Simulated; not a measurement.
Reaction: CH3Cl (chloromethane, SMILES ClC) → CH3 (SMILES [CH3], doublet) + Cl (doublet) (the C-Cl bond breaks)
Each species at its own B3LYP-D3(BJ)/def2-TZVP minimum.

Quantity: bond dissociation energy (enthalpy at 298 K, B3LYP-D3(BJ) rigid-rotor harmonic-oscillator terms), in kJ/mol. Open shells are spin-unrestricted; no spin-orbit coupling. CBS(X,Y): correlation extrapolated as X^-3, Hartree-Fock from the larger set (Q,5: extrapolated as (X+1)exp(-9√X)). A bracket is a step between two methods taken in the basis named. The functionals are non-relativistic, so their misses hold any scalar relativity. 'core' is core correlation in cc-pwCVTZ (1s frozen past Ne), 'X2C' scalar relativity in cc-pVTZ-DK, both at CCSD(T).

From measured enthalpies of formation at 298 K: 83.8 kcal/mol (Active Thermochemical Tables 1.112 (ions: stationary electron), as tabulated in the package chemicals). The calculations leave out spin-orbit terms.

Problem. What does PBE/def2-TZVPD give here, and how do the other levels compare?

Solution. PBE gives 362.7 kJ/mol, 12.3 kJ/mol above it. Errors of the others: PBE0/def2-TZVPD -0.4; wB97M-V/def2-TZVPD 7.3; CCSD(T)/CBS(cc-pV(Q+d)Z,cc-pV(5+d)Z) + core + X2C 4.5; CCSD(T)/CBS(cc-pV(Q+d)Z,cc-pV(5+d)Z) + [CCSDT(Q) - CCSD(T)]/cc-pV(T+d)Z + core + X2C 4.3 kJ/mol. Nearer than PBE: PBE0/def2-TZVPD, wB97M-V/def2-TZVPD, CCSD(T)/CBS(cc-pV(Q+d)Z,cc-pV(5+d)Z) + core + X2C, CCSD(T)/CBS(cc-pV(Q+d)Z,cc-pV(5+d)Z) + [CCSDT(Q) - CCSD(T)]/cc-pV(T+d)Z + core + X2C.
